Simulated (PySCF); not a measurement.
CH3Cl, triplet, at the geometry of the source list (a higher spin typed on purpose: for a closed-shell molecule this is an excited state); PySCF with HF/def2-SVP.

Here is a job for PySCF.
```python
from pyscf import gto, scf

mol = gto.M(
    atom='''
C    -0.14950000   -0.00800000   -0.00390000
Cl    1.62070000    0.08660000    0.04210000
H    -0.43590000   -0.64780000   -0.83250000
H    -0.49370000   -0.42530000    0.93700000
H    -0.54150000    0.99450000   -0.14280000
''',
    basis='def2-svp',
    spin=2,
    verbose=3,
)

mf = scf.UHF(mol)
mf.kernel()
mf.analyze()
```

### Question
Write the output that PySCF gives for this input, abridged.

### Answer

```
converged SCF energy = -498.669962189825  <S^2> = 2.0131873  2S+1 = 3.0087787
**** MO energy ****
                             alpha | beta                alpha | beta
MO #1   energy= -104.856006608883  | -104.840262772065  occ= 1 | 1
MO #2   energy= -11.1936310679484  | -11.1629219697055  occ= 1 | 1
MO #3   energy= -10.6197102402405  | -10.602273710232   occ= 1 | 1
MO #4   energy= -8.10879223443914  | -8.07506907394128  occ= 1 | 1
MO #5   energy= -8.09198972426088  | -8.07284377142726  occ= 1 | 1
MO #6   energy= -8.08440205822131  | -8.05856136855416  occ= 1 | 1
MO #7   energy= -1.21490025421285  | -1.07456218915471  occ= 1 | 1
MO #8   energy= -0.923127681679087 | -0.838560253285693 occ= 1 | 1
MO #9   energy= -0.639186330538938 | -0.571573605672856 occ= 1 | 1
MO #10  energy= -0.621389751918718 | -0.540484629298963 occ= 1 | 1
MO #11  energy= -0.598885182289884 | -0.518761460325053 occ= 1 | 1
MO #12  energy= -0.521081029089427 | -0.445731462978449 occ= 1 | 1
MO #13  energy= -0.479379313903141 | -0.030413341294333 occ= 1 | 0
MO #14  energy= -0.160260429547311 | 0.203317909214917  occ= 1 | 0
MO #15  energy= 0.207786027279162  | 0.27702100995452   occ= 0 | 0
MO #16  energy= 0.259680079395772  | 0.277926579728095  occ= 0 | 0
MO #17  energy= 0.264332720813621  | 0.294273411243713  occ= 0 | 0
MO #18  energy= 0.560558987821875  | 0.614820333816087  occ= 0 | 0
MO #19  energy= 0.596402052285848  | 0.623328137720184  occ= 0 | 0
MO #20  energy= 0.611079389186218  | 0.64661107203667   occ= 0 | 0
MO #21  energy= 0.677042841131582  | 0.718266088109166  occ= 0 | 0
MO #22  energy= 0.884949070925257  | 0.902302284526914  occ= 0 | 0

To work with the spin densities directly, `use mulliken_meta_spin()` only printing them here.

 ** Mulliken spin pop alpha/beta on meta-lowdin orthogonal AOs **
 ** Mulliken Spin Density (per atom)  **
spin density of  0 C =      0.75308
spin density of  1 Cl =      1.26820
spin density of  2 H =      0.00176
spin density of  3 H =     -0.02706
spin density of  4 H =      0.00401
 ** Mulliken pop alpha/beta on meta-lowdin orthogonal AOs **
 ** Mulliken atomic charges   ( Nelec_alpha | Nelec_beta ) **
charge of  0C =     -0.51014  (     3.63161      2.87853 )
charge of  1Cl =      0.26993  (     8.99914      7.73093 )
charge of  2H =      0.08365  (     0.45906      0.45729 )
charge of  3H =      0.07202  (     0.45046      0.47752 )
charge of  4H =      0.08454  (     0.45974      0.45572 )
Dipole moment(X, Y, Z, Debye):  0.85070,  0.06774, -0.02328
```
